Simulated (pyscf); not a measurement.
**Substitution at N: F–N(F)–F (SMILES FN(F)F) + F• (SMILES [F]) → F• (SMILES [F]) + F–N(F)–F (SMILES FN(F)F)**

Gas phase, doublet surface, charge 0. Bonds broken: F1–N2. Bonds formed: N2–F5. Single points on ωB97X-D3(BJ)/def2-SVP structures (PySCF, gas phase). Correlated levels are frozen-core, on RHF or UHF. ΔMP2 is the change of the MP2 total energy from the triple- to the quadruple-zeta basis.

Transition state (Å):

```xyz
5

F      0.0835     1.5319     0.6221
N     -0.1514     0.3496    -0.4203
F      0.6043    -0.5920     0.1050
F     -1.3919     0.0151    -0.1330
F     -0.0890    -0.0478    -1.9623
```

One imaginary mode, 817i cm⁻¹; descent along it reached the two sides named.

```json
[
 {"bond": "F1–N2", "change": "breaks", "reactant side (Å)": "1.343", "saddle": "1.594", "product side": "2.091"},
 {"bond": "N2–F5", "change": "forms", "reactant side (Å)": "2.086", "saddle": "1.594", "product side": "1.343"}
]
```

Electronic energies relative to the separated reactants (kcal/mol):

```
level                             barrier  reaction energy  reverse barrier
--------------------------------  -------  ---------------  ---------------
ωB97X-D3(BJ)/def2-TZVP                9.6              0.0              9.6
PBE/def2-TZVP                        -9.4              0.0             -9.4
r²SCAN/def2-TZVP                     -2.9              0.0             -2.9
B3LYP-D3(BJ)/def2-TZVP                3.7              0.0              3.7
PBE0-D3(BJ)/def2-TZVP                 6.0              0.0              6.0
M06-2X/def2-TZVP                     14.4              0.0             14.4
ωB97M-D3(BJ)/def2-TZVP               10.9              0.0             10.9
HF/def2-TZVP                         42.0              0.0             42.0
MP2/def2-QZVPP                       30.6              0.0             30.6
CCSD/def2-TZVPP                      20.1              0.0             20.1
CCSD(T)/def2-TZVPP                   15.2              0.0             15.2
CCSD(T)/def2-TZVPP + ΔMP2(QZVPP)     14.4              0.0             14.4
```

With CCSD(T)/def2-TZVPP + ΔMP2(QZVPP) energies and thermal terms (ideal gas, 1 atm, RRHO with modes under 100 cm⁻¹ raised to 100, one conformer, R ln 2 for chiral ones without a mode under 150 cm⁻¹), in kcal/mol:

```tsv
T (K)	ΔH‡	ΔG‡	ΔH	ΔG
298	13.7	22.0	0.0	0.0
600	13.6	30.4	0.0	0.0
900	13.3	38.9	0.0	0.0
1200	13.1	47.5	0.0	0.0
```

Reactants and products are the same species, so both directions are equal by symmetry. At r²SCAN and PBE this geometry lies under the separated species. These are single points on the ωB97X-D3(BJ) saddle, not barriers of those levels: there the symmetric structure may be a saddle between two complexes or a bound minimum, which only a search at that level could tell. One saddle was located; it need not be the lowest between these sides. The angle at the attacked N is 144°. The CCSD(T) − MP2 part came from the unnamed code, without density fitting, on the same reference. A UHF reference is spin-contaminated (<S²> up to 1.04), which harms MP2 most. Left out: orbital degeneracy and the spin-orbit lowering of F.
